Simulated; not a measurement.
Basis-set extrapolation for CF₃−, SMILES `F[C-](F)F` (PBE0-D4/def2-TZVPD geometry, frozen core). Multiplicity 1, RHF reference.

```tsv
	def2-TZVPPD	def2-QZVPPD
HF	-336.292395	-336.305568
MP2 correlation	-0.926875	-1.006523
CCSD(T) correlation	-0.962126	not run
```

Energies in hartree. Use E(X) = E(∞) + A·exp(−7.88·√X) for Hartree–Fock and E(X) = E(∞) + B·X^(−2.97) for correlation, with X = 3 and 4, and add CCSD(T) minus MP2 of the smaller set to the MP2 limit.

Q: What is the CCSD(T) energy at the basis-set limit?

A: HF limit: -336.305568 + (-0.013173) × 0.13774 = -336.30738. MP2 limit: -1.006523 + (-0.079648) × 0.74074 = -1.06552. Higher-order term: -0.962126 − (-0.926875) = -0.03525. Total: -337.40815 hartree, 4.18 eV below CCSD(T)/def2-TZVPPD.

Wall-clock times of runs on this molecule (4 atoms): PBE0-D4/def2-TZVPPD single point, 1.4 s; PBE0-D4/def2-TZVPD vibrational analysis, 35 s. They ran on 2 threads (processor not recorded). The program was a development build.
